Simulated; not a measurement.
Counterpoise correction, worked out

The pair of HF (SMILES F, atoms 1–2) and C3H6 (SMILES C1CC1, atoms 3–11), both closed shells, in one local arrangement (a lower one may exist), relaxed at PBE0-D4/def2-TZVP:

```
11
angstrom
F -1.9652 0.4709 -1.9809
H -1.3203 0.3166 -1.3265
C -0.1385 -0.7454 0.0937
C 0.2675 0.7147 0.0381
C 0.9595 -0.2301 0.9639
H -1.0811 -0.9964 0.5645
H 0.1331 -1.3842 -0.7378
H -0.4013 1.4482 0.4714
H 0.8132 1.0615 -0.8309
H 1.9732 -0.5213 0.7213
H 0.7599 -0.1342 2.0232
```

Program: an electronic-structure code. Basis: def2-TZVPPD. Cores are frozen in the correlated methods.

MP2 total energies in eV:

| system | geometry | basis functions | energy |
| --- | --- | --- | --- |
| pair | pair | all | -5931.23107 |
| HF | as in the pair | all (partner as ghosts) | -2730.38500 |
| C3H6 | as in the pair | all (partner as ghosts) | -3200.65406 |
| HF | as in the pair | its own | -2730.37007 |
| C3H6 | as in the pair | its own | -3200.64037 |
| HF | free (PBE0-D4 minimum) | its own | -2730.37406 |
| C3H6 | free (PBE0-D4 minimum) | its own | -3200.64531 |

Question: Work out the interaction energy with and without the counterpoise correction, the superposition error, and the binding energy from the relaxed fragments.

Answer: Without correction: -5931.23107 − (-2730.37007) − (-3200.64037) = -0.22063 eV.
With correction (each fragment in the whole basis): -5931.23107 − (-2730.38500) − (-3200.65406) = -0.19201 eV = -4.43 kcal/mol.
The superposition error is the difference, 0.02862 eV, 13 % of the uncorrected value: each fragment borrows its partner's functions.
Deformation from the free shapes: 0.00399 eV for HF and 0.00494 eV for C3H6.
Binding energy from relaxed fragments: -0.19201 + 0.00399 + 0.00494 = -0.18308 eV = -4.22 kcal/mol (electronic, without zero-point energy; negative means bound). For comparison, the corrected interaction energy by CCSD(T) at an estimated basis limit (MP2 extrapolated from triple and quadruple zeta, plus CCSD(T) − MP2 in triple zeta) is -0.202 eV.

T1 diagnostic: at most 0.011.

For scale, one of the runs: CCSD(T)/def2-TZVPPD, 270 basis functions, launched by `dft run in.yaml --threads 4 --pin off --events-out ev --progress --plain --max-ram 9574MiB`. Hardware: 4 CPU threads of an AMD EPYC 7B13, shared host. Wall time 110 s; peak host memory 7.4 GiB.
